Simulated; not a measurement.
Job for the program: R-wB97X-V/def2-TZVPPD on H2S (SMILES S) with ghost functions. Files ending in .json are basis or fitting sets from the Basis Set Exchange.

Input:
```yaml
crystal:
  periodic: [false, false, false]
  atoms:
    - {symbol: S, position_ang: [-1.99326862, -0.38723822, -0.43804603]}
    - {symbol: H, position_ang: [-1.26360320, 0.64389455, -0.89302091]}
    - {symbol: H, position_ang: [-0.90949051, -1.01259155, 0.05505483]}
basis:
  gaussian:
    orbitals: def2-TZVPPD.json
    ghost_atoms:
      - {symbol: C, position_ang: [-0.39339177, -0.15446749, 3.08964330]}
      - {symbol: Cl, position_ang: [0.76797924, -1.18636699, 2.18303381]}
      - {symbol: H, position_ang: [-0.78801258, -0.73788613, 3.91567087]}
      - {symbol: H, position_ang: [0.14386254, 0.71507508, 3.45527560]}
      - {symbol: H, position_ang: [-1.18566097, 0.13606664, 2.40588936]}
hamiltonian:
  xc: {name: wB97X-V}
scf: {lower_state_search: off}
```

The head of its log:

```
WARN dft: RAYON_NUM_THREADS=1 ignored (pool sized by the plan → 1); use --threads N
Functional definition: wB97X-V
these checks for a lower state are left out or cut short: stability, starts, cluster_reference, orbital_swaps, neighbouring_geometries, increment
integrals: 0.19 GiB planned
1092 factors; their error is unknown
integrals: 0.23 GiB planned
286 factors; integrals over basis functions are off by at most 3.8e-5 eV
mean field: 1.31 GiB planned
mean field evaluation 1: about -10866.2951 eV, gradient 1.0e1 eV
mean field evaluation 2: about -10866.5981 eV, gradient 6.5e0 eV
```

**Question.** Give the final energy of this run.

**Answer.** -399.3436 hartree.
